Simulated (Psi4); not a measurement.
# OMP2/6-31G(d) (density fitting for correlation, spherical functions) run of C2H8N2 (1,1-dimethylhydrazine)

What is the vertical singlet–triplet gap of C2H8N2 (1,1-dimethylhydrazine) at OMP2/6-31G* (density fitting for correlation, spherical functions)? 

The results are computed with Psi4 1.11.

1 further run of the same task is left out (set aside as unsound or not needed).

### Step 1. Starting point

C2H8N2 has 12 atoms, charge 0, and is taken as a singlet. As SMILES, `CN(C)N`. The shape is that of a PBE0-D4/def2-TZVP optimisation. This is a higher conformer, about 14 kJ/mol above the lowest found by a separate search.

Bond lengths: C1–N2 1.445 Å, N2–C3 1.445 Å, N2–N4 1.451 Å, C1–H5 1.093 Å, C1–H6 1.103 Å, C1–H7 1.091 Å, C3–H8 1.091 Å, C3–H9 1.093 Å, C3–H10 1.102 Å, N4–H11 1.018 Å, N4–H12 1.018 Å. Some angles: C1–N2–C3 110.4°, C1–N2–N4 106.9°, C3–N2–N4 106.9°, N2–C1–H5 109.8°, N2–C1–H6 112.4°, N2–C1–H7 109.0°, N2–C3–H8 108.9°, N2–C3–H9 109.8°, N2–C3–H10 112.4°, N2–N4–H11 105.1°.

### Step 2. The energy at OMP2/6-31G(d) (density fitting for correlation, spherical functions)

File c2h8n2.py:

```python
import psi4

psi4.set_memory('2200 MB')
psi4.set_num_threads(1)
psi4.core.set_output_file('output.dat', False)

mol = psi4.geometry("""
C     -1.03878245     1.93899128    -1.11578879
N      0.48072743    -0.28931707    -0.69284919
C      1.78843680    -0.10986868     1.69710634
N     -1.24999714    -2.40775675    -0.49644995
H     -2.00059636     1.79567446    -2.93895876
H     -2.47652388     2.21173546     0.36717379
H      0.19581342     3.58927021    -1.17945366
H      3.04351731     1.52555700     1.65243322
H      2.95014594    -1.79365245     1.98802968
H      0.47810071     0.07163952     3.30660498
H     -2.04400337    -2.57080232    -2.24015694
H     -0.12683842    -3.96145177    -0.34767181
units au
symmetry c1
no_reorient
no_com
""")

psi4.set_options({
    'basis': '6-31G*',
    'reference': 'rhf',
    'puream': True,
    'e_convergence': 1e-09,
    'd_convergence': 1e-08,
    'scf_type': 'pk',
    'num_frozen_docc': 4,
})

energy_value, wavefunction = psi4.energy('omp2', molecule=mol, return_wfn=True)
print(f'total energy {energy_value:.8f} hartree = {energy_value * 27.211386:.5f} eV')
```

Run with:

```
$ python c2h8n2.py
```

output.dat:

```text
[...]
  Running in c1 symmetry.
[...]
  Nuclear repulsion =  139.605878201951867
[...]
  Multiplicity = 1
[...]
  Nalpha       = 17
  Nbeta        = 17
[...]
    Number of basis functions: 72
[...]
   @RHF iter   1:  -189.12752772156728   -5.97362e-01   5.39136e-03 DIIS/ADIIS
[...]
   @RHF iter  12:  -189.22553158556730   -1.02318e-12   2.18249e-09 DIIS
[...]
    Orbital Energies [Eh]
    ---------------------
    Doubly Occupied:
       1A    -15.571832     2A    -15.565563     3A    -11.236055
       4A    -11.235983     5A     -1.282665     6A     -1.069804
       7A     -0.953356     8A     -0.821542     9A     -0.669900
      10A     -0.653515    11A     -0.626001    12A     -0.559523
      13A     -0.533548    14A     -0.513960    15A     -0.506721
      16A     -0.477176    17A     -0.332532
[...]
  @RHF Final Energy:  -189.22553158556730
   => Energetics <=
    Nuclear Repulsion Energy =            139.6058782019518674
    One-Electron Energy =                -532.4434677380345420
    Two-Electron Energy =                 203.6120579505153501
    Total Energy =                       -189.2255315855672961
[...]
 Multipole Moments:
 ------------------------------------------------------------------------------------
     Multipole            Electronic (a.u.)      Nuclear  (a.u.)        Total (a.u.)
 ------------------------------------------------------------------------------------
 L = 1.  Multiply by 2.5417464519 to convert [e a0] to [Debye]
 Dipole X            :          0.9980414           -0.8673465            0.1306949
 Dipole Y            :          7.0103998           -7.0368110           -0.0264113
 Dipole Z            :          4.0746100           -4.2291882           -0.1545782
 Magnitude           :                                                    0.2041400
[...]
	Warning: cc_lambda option is changed to TRUE
	For this residual convergence, default PCG convergence is:     1.00e-07
[...]
	DF-MP2 Total Energy (a.u.)         :  -189.81185820595417
[...]
	DF-MP2 Total Energy (a.u.)         :  -189.81716542136473
[...]
	DF-OMP2 Total Energy (a.u.)        :  -189.81716542136570
[...]
```

On the terminal:

```text
total energy -189.81716542 hartree = -5165.18816 eV
```

Wall time 12 s (1 thread of AMD EPYC 7B13 (Zen 3), shared host); peak memory 0.27 GiB.

### Step 3. The triplet at the same level

File c2h8n2.in:

```
memory 2200 MB

molecule {
  0 3
  C     -0.549700     1.026070    -0.590450
  N      0.254390    -0.153100    -0.366640
  C      0.946400    -0.058140     0.898070
  N     -0.661470    -1.274130    -0.262710
  H     -1.058670     0.950230    -1.555230
  H     -1.310520     1.170400     0.194300
  H      0.103620     1.899360    -0.624140
  H      1.610560     0.807290     0.874430
  H      1.561150    -0.949160     1.052020
  H      0.253000     0.037910     1.749780
  H     -1.081640    -1.360410    -1.185440
  H     -0.067120    -2.096310    -0.183980
  symmetry c1
  no_reorient
  no_com
}

set reference uhf
set puream true
set e_convergence 1e-09
set d_convergence 1e-08
set scf_type pk
set num_frozen_docc 4
set maxiter 100

E = energy('omp2/6-31G*')
print_variables()
```

Run with:

```
$ psi4 -i c2h8n2.in -o c2h8n2.out -n 1
```

c2h8n2.out:

```text
[...]
  Running in c1 symmetry.
[...]
  Nuclear repulsion =  139.605878147115021
[...]
  Multiplicity = 3
[...]
  Nalpha       = 18
  Nbeta        = 16
[...]
    Number of basis functions: 72
[...]
   @UHF iter   1:  -188.84515453988325   -3.14989e-01   5.36964e-03 ADIIS/DIIS
[...]
   @UHF iter  30:  -188.97810551351415   -1.45803e-11   6.45184e-09 DIIS
[...]
   @S^2 Observed:                2.029517910E+00
[...]
    Orbital Energies [Eh]
    ---------------------
    Alpha Occupied:
       1A    -15.683998     2A    -15.652119     3A    -11.271442
       4A    -11.271309     5A     -1.375234     6A     -1.162217
       7A     -0.998227     8A     -0.876313     9A     -0.738643
      10A     -0.722933    11A     -0.686522    12A     -0.612983
      13A     -0.587669    14A     -0.570184    15A     -0.564057
      16A     -0.544630    17A     -0.459065    18A     -0.045686
    Alpha Virtual:
      19A      0.225731    20A      0.232791    21A      0.262930
      22A      0.285919    23A      0.289845    24A      0.300716
      25A      0.325609    26A      0.357627    27A      0.362604
[...]
  @UHF Final Energy:  -188.97810551351415
   => Energetics <=
    Nuclear Repulsion Energy =            139.6058781471150212
    One-Electron Energy =                -530.5447600979687195
    Two-Electron Energy =                 201.9607764373395185
    Total Energy =                       -188.9781055135141514
  UHF NO Occupations:
  HONO-2 :   16  A 1.9885212
  HONO-1 :   17  A 1.0000000
[...]
 Multipole Moments:
 ------------------------------------------------------------------------------------
     Multipole            Electronic (a.u.)      Nuclear  (a.u.)        Total (a.u.)
 ------------------------------------------------------------------------------------
 L = 1.  Multiply by 2.5417464519 to convert [e a0] to [Debye]
 Dipole X            :          1.1136712           -0.8673465            0.2463247
 Dipole Y            :          8.2976111           -7.0368110            1.2608001
 Dipole Z            :          4.9075445           -4.2291882            0.6783564
 Magnitude           :                                                    1.4527423
[...]
	Warning: cc_lambda option is changed to TRUE
	For this residual convergence, default PCG convergence is:     1.00e-07
[...]
	DF-SCS-MP2 Total Energy (a.u.)     :  -189.55358766169221
	DF-SOS-MP2 Total Energy (a.u.)     :  -189.54757290680845
[...]
	DF-SCS-OMP2 Total Energy (a.u.)    :  -189.56778721984284
	DF-SOS-OMP2 Total Energy (a.u.)    :  -189.51368461814897
	DF-SCS(N)-OMP2 Total Energy (a.u.) :  -189.24634036687641
[...]
	DF-OMP2 Total Energy (a.u.)        :  -189.58382475828896
[...]
```

Wall time 47 s (1 thread of AMD EPYC 7B13 (Zen 3), shared host); peak memory 0.26 GiB.

### Step 4. What came out

At OMP2/6-31G* (density fitting for correlation, spherical functions), 4 core orbitals frozen:

| quantity | value |
| --- | --- |
| singlet: total energy | -189.81717 Eh |
| singlet: HOMO energy (Hartree–Fock orbitals) | -9.05 eV |
| singlet: LUMO energy (Hartree–Fock orbitals) | 5.94 eV |
| singlet: HOMO–LUMO gap (Hartree–Fock orbitals) | 14.99 eV |
| singlet: correlation energy (4 core orbitals frozen) | -591.6 mEh |
| triplet: total energy | -189.58382 Eh |
| triplet: HOMO energy (Hartree–Fock orbitals) (highest over α and β) | -1.24 eV |
| triplet: LUMO energy (Hartree–Fock orbitals) (lowest over α and β) | 0.86 eV |
| triplet: correlation energy (4 core orbitals frozen) | -605.7 mEh |
| triplet: ⟨S²⟩ of the reference determinant | 2.030 |
| vertical energy of the triplet above the singlet | 6.350 eV |

What this shows: At this shape the triplet lies 6.35 eV (146 kcal/mol) above the singlet.
